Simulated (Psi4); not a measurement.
# ClFO2S (sulfuryl chloride fluoride): HF/6-311+G(d,p) (density fitting, sweep point 4)

Aim: a single-point energy of ClFO2S (sulfuryl chloride fluoride). 

The results are computed with Psi4 1.11.

### Step 1. The molecule

ClFO2S: 5 atoms, total charge 0, spin state singlet. SMILES: `O=S(=O)(F)Cl`. Geometry: relaxed at GFN2-xTB.

Bond lengths: O1–S2 1.409 Å, S2–O3 1.410 Å, S2–F4 1.624 Å, S2–Cl5 2.019 Å. Angles: O1–S2–O3 122.9°, O1–S2–F4 106.9°, O1–S2–Cl5 109.9°, O3–S2–F4 106.9°, O3–S2–Cl5 109.8°, F4–S2–Cl5 97.1°.

### Step 2. The energy at HF/6-311+G(d,p) (density fitting, sweep point 4)

calc.py reads:

```python
import psi4

psi4.set_memory(1600000000)
psi4.set_num_threads(1)
psi4.core.set_output_file('psi4.out', False)

m = psi4.geometry("""
0 1
O     -0.106320    -0.174430     1.511240
S      0.117000    -0.138330     0.120060
O      1.169750    -0.836360    -0.505500
F     -1.260200    -0.622100    -0.592560
Cl     0.079760     1.771230    -0.533250
symmetry c1
""")

psi4.set_options({
    'basis': '6-311+G**',
    'scf_type': 'df',
    'scf_initial_accelerator': 'ediis',
})

E, wfn = psi4.energy("scf", return_wfn=True)
print(f'scf energy: {E:.10f} Eh')
```

The run is started by

```bash
$ python calc.py
```

psi4.out:

```text
=> Loading Basis Set <=

    Name: 6-311+G**
    Role: ORBITAL
    Keyword: BASIS

         ---------------------------------------------------------
                                   SCF
                              RHF Reference
                        1 Threads,   1525 MiB Core
         ---------------------------------------------------------

  ==> Geometry <==

    Molecular point group: c1
    Full point group: C1

    Geometry (in Angstrom), charge = 0, multiplicity = 1:

       Center              X                  Y                   Z               Mass
    ------------   -----------------  -----------------  -----------------  -----------------
         O           -0.102907208734    -0.424824210486     1.595863196610    15.994914619570
         S            0.120412791266    -0.388724210486     0.204683196610    31.972071174400
         O            1.173162791266    -1.086754210486    -0.420876803390    15.994914619570
         F           -1.256787208734    -0.872494210486    -0.507936803390    18.998403162730
         CL           0.083172791266     1.520835789514    -0.448626803390    34.968852682000

  Running in c1 symmetry.

[... 84 lines left out ...]
   @DF-RHF iter SAD: -1106.37141581659489   -1.10637e+03   0.00000e+00
[... 1 line left out ...]
   @DF-RHF iter   2: -1106.02225174496971   -1.11108e-01   5.02597e-03 DIIS/EDIIS
[... 1 line left out ...]
   @DF-RHF iter   4: -1106.15765726280665   -1.25078e-03   1.49773e-04 DIIS/EDIIS
[... 1 line left out ...]
   @DF-RHF iter   6: -1106.15791906796903   -3.83776e-05   1.43016e-05 DIIS
[... 1 line left out ...]
   @DF-RHF iter   8: -1106.15792369161159   -2.61411e-07   1.01128e-06 DIIS
[... 1 line left out ...]
  Energy and wave function converged.
[... 14 lines left out ...]
    Virtual:

      30A      0.031924    31A      0.073914    32A      0.089275
      33A      0.097803    34A      0.102915    35A      0.126423
      36A      0.133529    37A      0.133907    38A      0.151302
[... 28 lines of this table left out ...]
     123A     51.495870   124A     68.683426   125A    192.389874
     126A    219.210133

    Final Occupation by Irrep:
              A
    DOCC [    29 ]
    NA   [    29 ]
    NB   [    29 ]

  @DF-RHF Final Energy: -1106.15792370888767

   => Energetics <=

    Nuclear Repulsion Energy =            339.6406195014578770
    One-Electron Energy =               -2203.0860230125013004
    Two-Electron Energy =                 757.2874798021556444
    Total Energy =                      -1106.1579237088876653

Computation Completed

Properties will be evaluated at   0.000000,   0.000000,   0.000000 [a0]

Properties computed using the SCF density matrix

 Multipole Moments:

 ------------------------------------------------------------------------------------
     Multipole            Electronic (a.u.)      Nuclear  (a.u.)        Total (a.u.)
 ------------------------------------------------------------------------------------

 L = 1.  Multiply by 2.5417464519 to convert [e a0] to [Debye]
 Dipole X            :         -1.2210868            1.1177766           -0.1033102
 Dipole Y            :          1.3458188           -0.5866734            0.7591453
 Dipole Z            :         -1.2145481            0.9008993           -0.3136488
 Magnitude           :                                                    0.8278588

 ------------------------------------------------------------------------------------

	total time  =          2 seconds =       0.03 minutes
```

On the terminal:

```text
scf energy: -1106.1579237089 Eh
```

It took 3.3 s on 1 thread of Intel Xeon at 2.60GHz (Ice Lake), shared host; peak memory 0.27 GiB.

### Step 3. Results

At HF/6-311+G** (density fitting, sweep point 4):

| quantity | value |
| --- | --- |
| total energy | -1106.15792 Eh |
| dipole moment | 2.10 D |
| HOMO energy | -14.25 eV |
| LUMO energy | 0.87 eV |
| HOMO–LUMO gap | 15.12 eV |
